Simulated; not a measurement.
CH4S, triplet, at the geometry of the source list (a higher spin typed on purpose: for a closed-shell molecule this is an excited state); REVPBE/aug-cc-pVDZ.

The program was given this input:
Input:
```yaml
crystal:
  periodic: [false, false, false]
  atoms:
    - {symbol: C, position_ang: [-0.50390000, -0.01360000, 0.01140000]}
    - {symbol: S, position_ang: [1.12520000, 0.78930000, -0.10180000]}
    - {symbol: H, position_ang: [-0.59580000, -0.52580000, 0.96380000]}
    - {symbol: H, position_ang: [-1.23950000, 0.78140000, -0.05410000]}
    - {symbol: H, position_ang: [-0.63110000, -0.70500000, -0.81550000]}
    - {symbol: H, position_ang: [1.84520000, -0.32630000, -0.00380000]}
basis:
  gaussian:
    orbitals: aug-cc-pVDZ
hamiltonian:
  xc: revpbe
magnetization: {spin_polarized: true, initial_magnetization: 2}
```

What does the program print? Leave out banner, timings and long lists.


```
Functional definition: revPBE
836 factors; their error is unknown
mean field evaluation 1: about -11920.3229 eV, gradient 4.4e1 eV
mean field evaluation 2: about -11889.0084 eV, gradient 7.3e1 eV
mean field evaluation 4: about -11929.3872 eV, gradient 1.3e1 eV
mean field evaluation 8: about -11930.6697 eV, gradient 9.7e-2 eV
mean field evaluation 16: about -11930.6534 eV, gradient 4.1e-5 eV
mean field -11930.65344406 eV, -438.4434271819 hartree, gradient 4.1e-5 eV, S^2 2.003204; 3 other end points of the search recorded, 0 dependent functions left out
reference -11930.65350898 eV, -438.4434295675 hartree; 14, 12 occupied and 72, 74 virtual orbitals, 836 factors
Total energy: -11930.65350898 eV, -438.4434295675 hartree
```
